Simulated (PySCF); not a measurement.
Isomers of C4H9NO, mass 87.068 u with the commonest isotopes. Computed with PBE0/pcSseg-1 in PySCF (dipole) on a GFN2-xTB geometry, gas phase. One conformer each, none proved a minimum here; rigid rotors.

Question: Order these by dipole moment, smallest first.
A. `[CH3:1][CH2:2][NH:3][C:4]([CH3:5])=[O:6]` with C1–C2–N3–C4 -113°, C2–N3–C4–C5 177°
B. `[CH3:1][CH2:2][CH2:3][C:4]([NH2:5])=[O:6]` with C1–C2–C3–C4 180°, C2–C3–C4–N5 180°, C3–C4–N5–H 0° and 180°
C. `[CH2:1]=[C:2]([CH2:3][NH2:4])[O:5][CH3:6]` with C1–C2–C3–N4 -112°, C2–C3–N4–H -55° and -174°, C1–C2–O5–C6 3°

Answer: C (1.30 D), B (3.66 D), A (3.82 D).

Question: Order these by rotational constant B, largest first.
A. `[CH3:1][CH2:2][NH:3][C:4]([CH3:5])=[O:6]` with C1–C2–N3–C4 -113°, C2–N3–C4–C5 177°
B. `[CH2:1]=[C:2]([CH2:3][NH2:4])[O:5][CH3:6]` with C1–C2–C3–N4 -112°, C2–C3–N4–H -55° and -174°, C1–C2–O5–C6 3°
C. `[CH3:1][CH2:2][CH2:3][C:4]([NH2:5])=[O:6]` with C1–C2–C3–C4 180°, C2–C3–C4–N5 180°, C3–C4–N5–H 0° and 180°

Answer: B (2560 MHz), A (2072 MHz), C (1862 MHz).

Question: Order these by rotational constant A, largest first.
A. `[CH2:1]=[C:2]([CH2:3][NH2:4])[O:5][CH3:6]` with C1–C2–C3–N4 -112°, C2–C3–N4–H -55° and -174°, C1–C2–O5–C6 3°
B. `[CH3:1][CH2:2][NH:3][C:4]([CH3:5])=[O:6]` with C1–C2–N3–C4 -113°, C2–N3–C4–C5 177°
C. `[CH3:1][CH2:2][CH2:3][C:4]([NH2:5])=[O:6]` with C1–C2–C3–C4 180°, C2–C3–C4–N5 180°, C3–C4–N5–H 0° and 180°

Answer: C (8807 MHz), B (7520 MHz), A (5931 MHz).

```tsv
SMILES	point group	Ia (u·Å²)	Ib (u·Å²)	Ic (u·Å²)	κ	μa (D)	μb (D)	μc (D)
C=C(CN)OC	C1	85.21	197.45	255.53	-0.71	0.80	0.62	0.81
CCCC(N)=O	Cs	57.38	271.45	319.44	-0.92	0.21	3.65	0.01
CCNC(C)=O	C1	67.20	243.91	278.56	-0.91	1.34	3.54	0.47
```

Time and hardware: 3 timed runs behind this (PBE0/pcSseg-1 NMR shielding; inputs of 15 atoms) needed 14 to 34 s of wall time each, on one thread of Arm Neoverse V2 (where recorded). Some hosts were shared with other jobs, which can slow a run.
